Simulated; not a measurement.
Geometry (Å), basis def2-SVP:
```xyz
5

C      0.01221    -0.07367    -1.09843
Cl    -0.00677     0.02758     0.64005
H     -0.00896     1.00453    -1.40636
H      0.96129    -0.49473    -1.43295
H     -0.91049    -0.53661    -1.45094
```

Output of a run of the program:

```
Functional definition: PBE0
integrals: 0.01 GiB planned
462 factors; integrals over basis functions are off by at most 1.4e-3 eV
mean field: 0.14 GiB planned
mean field evaluation 1: about -13581.7252 eV, gradient 3.4e1 eV
mean field evaluation 2: about -13576.0753 eV, gradient 4.3e1 eV
mean field evaluation 4: about -13587.0507 eV, gradient 1.1e0 eV
mean field evaluation 8: about -13587.1766 eV, gradient 4.3e-2 eV
mean field evaluation 16: about -13587.1766 eV, gradient 5.9e-5 eV
mean field -13587.17660201 eV, -499.3195304047 hartree, gradient 8.8e-6 eV, S^2 0.752825; 1 other end points of the search recorded, 0 dependent functions left out
reference -13587.17661725 eV, -499.3195309647 hartree; 13, 12 occupied and 34, 35 virtual orbitals, 462 factors
Total energy: -13587.17661725 eV, -499.3195309647 hartree
```

Problem. Write an input that produces this run.

Solution. Several could match; the one computed here: 
Input:
```yaml
crystal:
  periodic: [false, false, false]
  atoms:
    - {symbol: C, position_ang: [0.01220741, -0.07367186, -1.09843497]}
    - {symbol: Cl, position_ang: [-0.00676974, 0.02757824, 0.64005061]}
    - {symbol: H, position_ang: [-0.00895604, 1.00453448, -1.40635815]}
    - {symbol: H, position_ang: [0.96129142, -0.49472735, -1.43294956]}
    - {symbol: H, position_ang: [-0.91049423, -0.53660614, -1.45094277]}
basis:
  gaussian:
    orbitals: def2-SVP
hamiltonian:
  xc: {name: PBE0}
total_charge: 1
magnetization: {spin_polarized: true, initial_magnetization: 1}
```
